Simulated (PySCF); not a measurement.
Predicted microwave data (CAM-B3LYP/def2-SVPD in PySCF (dipole) on a GFN2-xTB geometry, gas phase) for one isomer of C5H9P:

```
Rotational constants : A = 7445, B = 1291, C = 1234 MHz
Dipole components    : |μa| = 0.11 D, |μb| = 0.89 D, |μc| = 0.57 D
Inertial defect      : -49.86 u·Å²
κ                    : -0.98
```

Question: Which structure is it? (One computed conformer of each.)
A. `[CH2:1]=[CH:2][CH2:3][PH:4][CH:5]=[CH2:6]` with C1–C2–C3–P4 112°, C2–C3–P4–C5 -168°, C3–P4–C5–C6 118°
B. `C#CP(=C)(C)C`
C. `CC(C)(C)C#P`
D. `[CH2:1]=[P:2][CH:3]1[CH2:4][CH2:5][CH2:6]1` with C1–P2–C3–C4 -169°, P2–C3–C4–C5 108°, C3–C4–C5–C6 10°, C4–C5–C6–C3 -10°, P2–C3–C6–C5 -107°

Answer: A. It is C=CCPC=C, a near-prolate asymmetric top, point group C1. The candidates at the same level (rigid rotor, commonest isotopes):

```tsv
SMILES	A (MHz)	B (MHz)	C (MHz)	μa (D)	μb (D)	μc (D)	Δ (u·Å²)	point group	rotor
CC(C)(C)C#P	4559	1679	1679	1.50	0.00	0.00	-110.79	C3v	prolate symmetric top
C=PC1CCC1	6458	1929	1682	0.82	0.86	0.68	-39.82	C1	asymmetric top
C#CP(=C)(C)C	3409	2297	2090	0.22	3.18	0.87	-126.45	–	asymmetric top
C=CCPC=C	7445	1291	1234	0.11	0.89	0.57	-49.86	C1	near-prolate asymmetric top
```

`CC(C)(C)C#P` has A 39 % too low; `C#CP(=C)(C)C` has B 78 % too high; `C=PC1CCC1` has B 49 % too high. No structure here is proved a minimum.

Time and hardware: 4 timed runs behind this (TDDFT CAM-B3LYP/def2-SVPD; inputs of 15 atoms) needed 36 to 75 s of wall time each, on one thread of Arm Neoverse V1 (where recorded). Some hosts were shared with other jobs.
